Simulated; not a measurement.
Stretching the C1–C2 bond in C2H3N (SMILES CC#N) (multiplicity 1 held, fragments rigid). Energies count from the point at 1.454 Å.
Geometry at that point (charge 0, multiplicity 1):
```xyz
6

C     -1.17369     0.01012    -0.01999
C      0.28044    -0.00242     0.00478
N      1.42958    -0.01233     0.02435
H     -1.54391    -0.74150    -0.71756
H     -1.56810    -0.20775     0.97276
H     -1.53551     0.98933    -0.33437
```

R- and RO- levels are restricted; in cc, def2 and unpolarised 6-31G sets they are followed outwards from rest. Unrestricted levels (U-) break spin symmetry where that is lower. Levels need not reach the same state.

Frozen-core correlation.

Codes used: unnamed code (Gaussian basis) for Hartree–Fock, density functionals and correlated methods. Each number belongs to the level named beside it.

Energies in kJ/mol.

```tsv
R (Å)	R-HF/cc-pVDZ	U-MP2/cc-pVDZ	R-SCS-MP2/cc-pVDZ	U-SCS-MP2/cc-pVDZ	U-CCSD/cc-pVDZ	R-CCSDT(Q)/cc-pVDZ
1.164	287	287	294	294	296	297
1.309	57	58	62	62	63	63
1.454	0	0	0	0	0	0
1.600	25	23	20	20	19	18
1.745	86	82	78	78	75	72
1.963	199	193	185	185	180	173
2.182	311	346	292	340	286	270
2.545	472	536	446	535	432	396
2.909	596	597	563	597	503	467
3.345	707	621	663	620	527	489
3.927	808	629	744	629	535	450
4.654	884	632	779	631	537	391
```

Doubts at one or more of the structures used: a restricted determinant that unrestricted orbitals would lower (R-HF/cc-pVDZ, R-SCS-MP2/cc-pVDZ, R-CCSDT(Q)/cc-pVDZ); a spin-contaminated determinant (U-MP2/cc-pVDZ, U-SCS-MP2/cc-pVDZ, U-CCSD/cc-pVDZ); T1 above 0.05 (U-CCSD/cc-pVDZ, R-CCSDT(Q)/cc-pVDZ); the program's own flag: large difference (U-CCSD/cc-pVDZ); other coupled-cluster roots lie near (R-CCSDT(Q)/cc-pVDZ).

The program is an electronic-structure code.
